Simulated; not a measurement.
Stretch profile

C2H3NS (SMILES SC1=CN1), closed shell, at its PBE0-D4/def2-TZVP minimum:

| atom | x (Å) | y (Å) | z (Å) |
| --- | --- | --- | --- |
| S1 | -0.7847 | 1.7895 | -0.1816 |
| C2 | -0.0479 | 0.2651 | -0.0483 |
| C3 | 0.1514 | -0.9898 | -0.1773 |
| N4 | 1.3027 | -0.1754 | 0.3768 |
| H5 | -1.8996 | 1.3545 | -0.7949 |
| H6 | -0.0097 | -1.9735 | -0.5719 |
| H7 | 1.2879 | -0.2703 | 1.3972 |

The bond length C3–H6 (1.072 Å at the minimum) is set to the values below, the two halves moving rigidly along the bond. Each method's energies count from its own value at the PBE0-D4 minimum structure. Program: an electronic-structure code. Basis: def2-TZVPP. Cores are frozen in the correlated methods. B3LYP uses VWN-RPA correlation.

| bond length (Å) | CCSD(T) (kJ/mol) | PBE-D4 (kJ/mol) | MP2 (kJ/mol) | wB97M-V (kJ/mol) |
| --- | --- | --- | --- | --- |
| 0.879 | 99.8 | 104.2 | 99.2 | 98.1 |
| 0.924 | 53.1 | 56.6 | 52.6 | 51.9 |
| 0.991 | 13.7 | 15.8 | 13.3 | 13.2 |
| 1.068 | 0.0 | 0.1 | 0.0 | 0.0 |
| 1.153 | 10.5 | 8.3 | 11.0 | 10.9 |
| 1.246 | 40.4 | 35.7 | 42.0 | 41.6 |
| 1.344 | 83.3 | 76.0 | 86.3 | 85.6 |
| 1.447 | 133.9 | 123.7 | 138.8 | 138.0 |
| 1.555 | 187.9 | 175.5 | 195.5 | 194.9 |

Minimum and curvature along this coordinate at CCSD(T): A fifth-order fit through the nearest points gives 1.071 Å, with a curvature of about 38 eV/Å².

Q: Treat the two halves as rigid bodies and work out the harmonic wavenumber of this stretch from that curvature (ν̃ = 521.5 √(k/μ) cm⁻¹ with k in eV/Å² and μ in u).

A: The halves weigh 72.11 and 1.01 u, so μ = 72.11 × 1.01/73.12 = 0.996 u and ν̃ = 521.5 √(38/0.996) ≈ 3200 cm⁻¹. A true normal mode mixes in other motions, so this is a guide only.

Largest difference from the CCSD(T) curve over the scan: r2SCAN-D4 0.6; PBE0-D4 4.4; B3LYP-D4 2.1; HF 33.5 kJ/mol. Each curve counts from its own value at the minimum.

T1 diagnostic: at most 0.013. The restricted Hartree–Fock reference is unstable towards an unrestricted one here.

For scale, one of the runs: CCSD(T)/def2-TZVPP, 177 basis functions (an equivalent command: `dft run in.yaml --threads 2`). Time: 25 s of wall clock on 2 CPU threads; the host was shared. Peak host memory: 1.6 GiB.
